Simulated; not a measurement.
1T (CdI2-type) HfTe₂, treated with RPBE (PAW).

Run with plane-wave cutoff 520 eV, scalar-relativistic PAW data made under PBE.

Computed at the level's own relaxed cell.

Q: What does this level give for the volume per atom, equilibrium lattice constant a and c axis length?

A: 
volume per atom: 42.90 Å³/atom
equilibrium lattice constant a: 4.049 Å
c axis length: 9.064 Å

Note: the cell comes from a level without a dispersion term, which matters for the spacing of layers, chains or molecules; the relaxation could not lower the start's symmetry, so the cell can be a saddle point above a distorted one; the bulk modulus comes from volumes at which shape and atoms were relaxed; the cell has widely spaced layers and the level no dispersion term, so their spacing and the moduli can rest on weak binding.

Spin–orbit coupling is not included.

Static lattice: no zero-point or thermal effects.

Computing time: around 60 core-minutes (rough).

The program is a first-principles code.
